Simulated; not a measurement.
Input (CCSD(T)/aug-cc-pV(D+d)Z): A basis named .json is the Basis Set Exchange file of that set.

Input:
```yaml
crystal:
  periodic: [false, false, false]
  atoms:
    - {symbol: S, position_ang: [-0.00000000, -0.00000000, -1.55168481]}
    - {symbol: C, position_ang: [0.00000000, 0.00000000, 0.00000000]}
    - {symbol: S, position_ang: [0.00000000, 0.00000000, 1.55168481]}
basis:
  gaussian:
    orbitals: aug-cc-pV_D+d_Z.json
total_charge: 1
magnetization: {spin_polarized: true, initial_magnetization: 1}
correlation: {method: ccsd_t, electrons: outside_noble_gas}
output: {forces: true}
```

End of the output:

```
integrals: 0.14 GiB planned
862 factors; integrals over basis functions are off by at most 1.0e-3 eV
mean field: 0.32 GiB planned
mean field evaluation 1: about -22654.8413 eV, gradient 1.4e1 eV
mean field evaluation 2: about -22654.8748 eV, gradient 1.4e1 eV
mean field evaluation 4: about -22656.3396 eV, gradient 3.1e0 eV
mean field evaluation 8: about -22656.6579 eV, gradient 2.5e-1 eV
mean field evaluation 16: about -22655.7619 eV, gradient 1.0e1 eV
mean field evaluation 32: about -22655.2181 eV, gradient 7.3e0 eV
mean field evaluation 64: about -22652.1678 eV, gradient 1.0e0 eV
mean field evaluation 96: about -22656.6604 eV, gradient 6.5e-2 eV
mean field evaluation 128: about -22653.2651 eV, gradient 8.0e-3 eV
mean field evaluation 160: about -22651.1241 eV, gradient 3.1e0 eV
mean field evaluation 192: about -22651.3057 eV, gradient 2.6e0 eV
mean field evaluation 224: about -22652.2135 eV, gradient 1.1e-1 eV
mean field evaluation 256: about -22650.4692 eV, gradient 6.1e-3 eV
mean field -22656.66063385 eV, -832.6169210579 hartree, gradient 1.3e-6 eV, S^2 1.024202; 5 other end points of the search recorded, 0 dependent functions left out
determinant -22656.66063385 eV, -832.6169210579 hartree, with singles and doubles -22667.32618781 eV, -833.0088729364 hartree
determinant -22653.26512932 eV, -832.4921385680 hartree, with singles and doubles -22663.34749288 eV, -832.8626585945 hartree
11 core orbitals not correlated
reference -22656.66063385 eV, -832.6169210579 hartree; 8, 7 occupied and 68, 69 virtual orbitals, 862 factors
densities: 0.65 GiB planned
second order -9.53730861 eV of doubles, -0.00000000 eV of singles
coupled cluster: 0.45 GiB planned
cycle   1  -10.65943711 eV  change   -2.7e-1 eV  update   1.8e-2
cycle   2  -10.67755318 eV  change   -1.8e-2 eV  update   4.4e-3
cycle   3  -10.67943642 eV  change   -1.9e-3 eV  update   1.5e-3
cycle   4  -10.68110402 eV  change   -1.7e-3 eV  update   6.8e-4
cycle   5  -10.68211831 eV  change   -1.0e-3 eV  update   3.7e-4
cycle   6  -10.68285160 eV  change   -7.3e-4 eV  update   1.5e-4
cycle   7  -10.68299235 eV  change   -1.4e-4 eV  update   3.9e-5
cycle   8  -10.68303566 eV  change   -4.3e-5 eV  update   1.3e-5
cycle   9  -10.68303886 eV  change   -3.2e-6 eV  update   4.9e-6
cycle  10  -10.68304240 eV  change   -3.5e-6 eV  update   1.8e-6
cycle  11  -10.68304343 eV  change   -1.0e-6 eV  update   6.2e-7
coupled cluster: 0.45 GiB planned
perturbative correction -0.59625198 eV, -0.0219118561 hartree
the calculation of the forces begins
Total energy: -22667.93992926 eV, -833.0314275188 hartree
Atom 0 at    -0.000000    -0.000000    -1.551685 Å, force    -0.000000    -0.000000    -1.333687 eV/Å
Atom 1 at     0.000000     0.000000     0.000000 Å, force    -0.000000     0.000000    -0.000000 eV/Å
Atom 2 at     0.000000     0.000000     1.551685 Å, force    -0.000000    -0.000000     1.333687 eV/Å
Dipole moment:     0.000000     0.000000    -0.000000 e Å
```

The determinant is spin-contaminated: <S^2> is 1.02 against 0.75 for a pure state.
